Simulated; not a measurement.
# What a trial cell of TaGe relaxes into

Theory: DFT PBE, scalar-relativistic, plane waves, PAW. Cutoff 420 eV, Γ-centred k mesh, Gaussian smearing, no spin polarisation in the final step.

The start puts TaGe on the NaTl (B32) structure type (Fd-3m, No. 227), with Ta in place of Na, Ge in place of Tl, at a guessed volume.

```xyz
4
Lattice="0.0000 3.3322 3.3322 3.3322 0.0000 3.3322 3.3322 3.3322 0.0000" Properties=species:S:1:pos:R:3 pbc="T T T"
Ta    3.3322    3.3322    3.3322
Ta    4.9983    4.9983    4.9983
Ge    0.0000    0.0000    0.0000
Ge    1.6661    1.6661    1.6661
```

Cell and atoms relax at zero pressure; the relaxation can't lower the symmetry of the start. After a coarse first stage the cell is made exact in the group found at 0.06 Å.

Formation energies are uncorrected and refer to the elements' standard structures at the same level.

(1) What does it relax into?

(2) What are its volume, energy, density and gap?

Answers

(1) It keeps Fd-3m (No. 227). The result has the NaTl (B32) structure. Conventional cell: a = 6.567 Å. Around Ta lie 4 Ge at 2.84 Å, 4 Ta at 2.84 Å and 6 Ge at 3.28 Å; around Ge lie 4 Ta at 2.84 Å, 4 Ge at 2.84 Å and 6 Ta at 3.28 Å.

```
Ta Ge
1.0
     0.00000    3.28330    3.28330
     3.28330    0.00000    3.28330
     3.28330    3.28330    0.00000
Ta Ge
2 2
Direct
  0.50000 0.50000 0.50000
  0.75000 0.75000 0.75000
  0.00000 0.00000 0.00000
  0.25000 0.25000 0.25000
```

(2) The volume per atom is 17.70 Å³ and the density is 11.90 g/cm³. The energy over the elements is 0.33 eV/atom and the gap on the 12×12×12 mesh is 0 eV (a metal).

The final run used a 12×12×12 mesh on its 4-atom cell and 0.10 eV smearing. The k mesh leaves about 4 meV/atom of noise in metals. Spin–orbit coupling is left out. Symmetry constrained the relaxation, so the result can be a saddle point. The steps took about 70 core-seconds in all.

Cost: 3 runs of about 1.1 core-minutes in all, on Intel Xeon Platinum 8259CL (Skylake/Cascade Lake) (shared hosts).